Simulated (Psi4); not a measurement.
# SiHClO (SMILES O[Si]Cl): PBE/pcseg-2 (sweep point 3)

What is the vertical ionisation energy of SiHClO at PBE/pcseg-2 (sweep point 3)? 

Program for the calculation: Psi4 1.11.

### 1 The system as given

SiHClO: 4 atoms, total charge 0, spin state singlet. SMILES: `O[Si]Cl`. The shape is that of a PBE0-D4/def2-TZVP optimisation.

Bond lengths: O1–Si2 1.637 Å, Si2–Cl3 2.110 Å, O1–H4 0.963 Å. Angles: O1–Si2–Cl3 101.3°, Si2–O1–H4 120.4°.

### 2 The energy at PBE/pcseg-2 (sweep point 3)

Input file job.py:

```python
import psi4

psi4.set_memory('1600 MB')
psi4.set_num_threads(1)
psi4.core.set_output_file('psi4.out', False)

molecule = psi4.geometry("""
0 1
O     -1.72305228     0.85075470    -0.58335845
Si    -0.82051908    -1.49231672     1.22265280
Cl     3.14129174    -1.32469801     0.79633059
H     -0.49284057     1.85268749    -1.47398638
units bohr
symmetry c1
""")

psi4.set_options({
    'basis': 'pcseg-2',
    'puream': True,
    'scf_type': 'pk',
    'dft_radial_points': 99,
    'dft_spherical_points': 590,
})

E, wfn = psi4.energy('pbe', return_wfn=True)
print(f'pbe energy: {E:.10f} Eh')
```

Command:

```bash
$ python job.py
```

psi4.out:

```text
[...]
  Running in c1 symmetry.
[...]
  Nuclear repulsion =  131.427828356113906
[...]
  Multiplicity = 1
[...]
  Nalpha       = 20
  Nbeta        = 20
[...]
    Number of basis functions: 112
[...]
   @RKS iter   1:  -824.97361788741284   -9.47789e-02   7.74997e-03 DIIS/ADIIS
[...]
   @RKS iter  10:  -825.24933293517870   -1.12395e-08   3.56386e-07 DIIS
[...]
    Orbital Energies [Eh]
    ---------------------
    Doubly Occupied:
       1A   -100.646307     2A    -65.441404     3A    -18.784863
       4A     -9.172009     5A     -6.990645     6A     -6.987653
       7A     -6.986177     8A     -5.098398     9A     -3.511889
      10A     -3.508987    11A     -3.504165    12A     -0.950700
      13A     -0.752006    14A     -0.528780    15A     -0.418672
      16A     -0.345627    17A     -0.343354    18A     -0.300247
      19A     -0.292351    20A     -0.242081
[...]
  @RKS Final Energy:  -825.24933293517870
   => Energetics <=
    Nuclear Repulsion Energy =            131.4278283561139062
    One-Electron Energy =               -1402.8340111559095931
    Two-Electron Energy =                 503.8841027507322679
    DFT Exchange-Correlation Energy =     -57.7272528861152949
    Empirical Dispersion Energy =           0.0000000000000000
    VV10 Nonlocal Energy =                  0.0000000000000000
    Total Energy =                       -825.2493329351786997
[...]
 Multipole Moments:
 ------------------------------------------------------------------------------------
     Multipole            Electronic (a.u.)      Nuclear  (a.u.)        Total (a.u.)
 ------------------------------------------------------------------------------------
 L = 1.  Multiply by 2.5417464519 to convert [e a0] to [Debye]
 Dipole X            :          1.7027946           -1.7990066           -0.0962120
 Dipole Y            :         -1.2711306            1.5691346            0.2980040
 Dipole Z            :          0.8901320           -1.1208639           -0.2307320
 Magnitude           :                                                    0.3889735
[...]
```

On the terminal:

```text
pbe energy: -825.2493329352 Eh
```

Wall time 18 s (1 thread of Intel Xeon Platinum 8488C (Sapphire Rapids), shared host); peak memory 0.64 GiB.

### 3 The doublet cation, same level

Input file calc.py:

```python
import psi4

psi4.set_memory('1600 MB')
psi4.set_num_threads(1)
psi4.core.set_output_file('output.dat', False)

molecule = psi4.geometry("""
1 2
O     -1.72305228     0.85075470    -0.58335845
Si    -0.82051908    -1.49231672     1.22265280
Cl     3.14129174    -1.32469801     0.79633059
H     -0.49284057     1.85268749    -1.47398638
units au
symmetry c1
""")

psi4.set_options({
    'reference': 'uks',
    'puream': True,
    'scf_type': 'pk',
    'dft_radial_points': 99,
    'dft_spherical_points': 590,
    'maxiter': 150,
})

energy_value = psi4.energy('pbe/pcseg-2', molecule=molecule)
print('E =', round(energy_value, 9))
```

Command:

```bash
$ python calc.py
```

output.dat:

```text
[...]
  Running in c1 symmetry.
[...]
  Nuclear repulsion =  131.427828356113906
[...]
  Multiplicity = 2
[...]
  Nalpha       = 20
  Nbeta        = 19
[...]
    Number of basis functions: 112
[...]
   @UKS iter   1:  -824.64581565607762    2.33023e-01   7.29590e-03 ADIIS/DIIS
[...]
   @UKS iter  11:  -824.88672052614970   -1.69364e-08   3.04548e-07 DIIS
[...]
   @S^2 Observed:                7.541314738E-01
[...]
    Orbital Energies [Eh]
    ---------------------
    Alpha Occupied:
       1A   -100.915499     2A    -65.764074     3A    -19.030036
       4A     -9.437267     5A     -7.261136     6A     -7.250951
       7A     -7.250374     8A     -5.415706     9A     -3.829485
      10A     -3.826533    11A     -3.822996    12A     -1.189805
      13A     -1.007339    14A     -0.777970    15A     -0.672814
      16A     -0.589415    17A     -0.580337    18A     -0.542466
      19A     -0.537880    20A     -0.526863
    Alpha Virtual:
      21A     -0.370863    22A     -0.282190    23A     -0.233720
      24A     -0.169407    25A     -0.083243    26A     -0.078507
[...]
  @UKS Final Energy:  -824.88672052614970
   => Energetics <=
    Nuclear Repulsion Energy =            131.4278283561139062
    One-Electron Energy =               -1392.1028807265308842
    Two-Electron Energy =                 493.2097627232449213
    DFT Exchange-Correlation Energy =     -57.4214308789776027
    Empirical Dispersion Energy =           0.0000000000000000
    VV10 Nonlocal Energy =                  0.0000000000000000
    Total Energy =                       -824.8867205261497020
[...]
 Multipole Moments:
 ------------------------------------------------------------------------------------
     Multipole            Electronic (a.u.)      Nuclear  (a.u.)        Total (a.u.)
 ------------------------------------------------------------------------------------
 L = 1.  Multiply by 2.5417464519 to convert [e a0] to [Debye]
 Dipole X            :          0.9895161           -1.7990066           -0.8094905
 Dipole Y            :         -1.7540864            1.5691346           -0.1849518
 Dipole Z            :          1.3287233           -1.1208639            0.2078594
 Magnitude           :                                                    0.8559717
[...]
```

Standard output:

```text
E = -824.886720526
```

Wall time 27 s (1 thread of Intel Xeon Platinum 8488C (Sapphire Rapids), shared host); peak memory 0.64 GiB.

### 4 Results

At PBE/pcseg-2 (sweep point 3):

| quantity | value |
| --- | --- |
| singlet SiHClO: total energy | -825.24933 Eh |
| singlet SiHClO: dipole moment | 0.99 D |
| singlet SiHClO: HOMO energy | -6.59 eV |
| singlet SiHClO: LUMO energy | -2.90 eV |
| singlet SiHClO: HOMO–LUMO gap | 3.68 eV |
| doublet cation: total energy | -824.88672 Eh |
| doublet cation: HOMO energy (highest over α and β) | -14.34 eV |
| doublet cation: LUMO energy (lowest over α and β) | -13.08 eV |
| doublet cation: ⟨S²⟩ | 0.754 |
| vertical ionisation energy (to the doublet cation) | 9.867 eV |

What this shows: Removing an electron at fixed nuclei costs 9.87 eV (228 kcal/mol). −ε(HOMO) before ionisation, 6.59 eV, is 3.28 eV below this ionisation energy.
